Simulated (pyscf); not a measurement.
**Concerted two-bond exchange: O=SiH–OH + hydrogen (H₂) -> O=SiH–OH + hydrogen (H₂)**

Gas phase, singlet surface, charge 0. Bonds broken: O1–H6, H5–H7. Bonds formed: O3–H5, H6–H7. Structures and frequencies: ωB97X-D3(BJ)/def2-SVP in PySCF.

Transition state (Å):

```xyz
7

O     -0.4816     0.8593     0.3738
Si    -1.5420    -0.2524     0.0029
O     -1.0524    -1.2847    -1.0893
H     -2.8757    -0.3207     0.6240
H      0.0300    -0.8067    -1.2468
H      0.3727     0.4801    -0.3687
H      0.9032    -0.1276    -1.1337
```

One imaginary mode, 2069i cm⁻¹; descent along it reached the two sides named.

| bond | change | reactant side (Å) | saddle | product side |
|---|---|---|---|---|
| O1–H6 | breaks | 0.967 | 1.194 | 2.426 |
| H5–H7 | breaks | 0.764 | 1.112 | 2.7 |
| O3–H5 | forms | 2.424 | 1.194 | 0.967 |
| H6–H7 | forms | 2.7 | 1.112 | 0.764 |

Electronic energies relative to the separated reactants (kJ/mol):

| level | barrier | reaction energy | reverse barrier |
|---|---|---|---|
| ωB97X-D3(BJ)/def2-TZVP | 152.8 | 0.0 | 152.8 |
| PBE/def2-TZVP | 123.8 | 0.0 | 123.8 |
| r²SCAN/def2-TZVP | 132.9 | 0.0 | 132.9 |
| B3LYP-D3(BJ)/def2-TZVP | 146.6 | 0.0 | 146.6 |
| PBE0-D3(BJ)/def2-TZVP | 134.0 | 0.0 | 134.0 |
| M06-2X/def2-TZVP | 157.7 | 0.0 | 157.7 |
| ωB97M-D3(BJ)/def2-TZVP | 151.8 | 0.0 | 151.8 |
| HF/def2-TZVP | 221.2 | 0.0 | 221.2 |

With ωB97M-D3(BJ)/def2-TZVP energies and thermal terms (ideal gas, 1 atm, RRHO with modes under 100 cm⁻¹ raised to 100, one conformer, R ln 2 for chiral ones without a mode under 150 cm⁻¹), in kJ/mol:

```json
[
 {"T (K)": "298", "ΔH‡": "146.7", "ΔG‡": "186.0", "ΔH": "0.0", "ΔG": "0.0"},
 {"T (K)": "600", "ΔH‡": "141.2", "ΔG‡": "228.4", "ΔH": "0.0", "ΔG": "0.0"},
 {"T (K)": "900", "ΔH‡": "140.2", "ΔG‡": "272.4", "ΔH": "0.0", "ΔG": "0.0"},
 {"T (K)": "1200", "ΔH‡": "141.5", "ΔG‡": "316.4", "ΔH": "0.0", "ΔG": "0.0"}
]
```

The same reactants have a lower exit, to HO–SiH₂–OH (barrier +76.2 kJ/mol at ωB97M-D3(BJ)/def2-TZVP, against +151.8 kJ/mol here). O=SiH–OH lies 41.2 kJ/mol over its isomer HO–Si:–OH [singlet] (electronic energy, ωB97M-D3(BJ)/def2-TZVP). One saddle was located; it need not be the lowest between these sides.
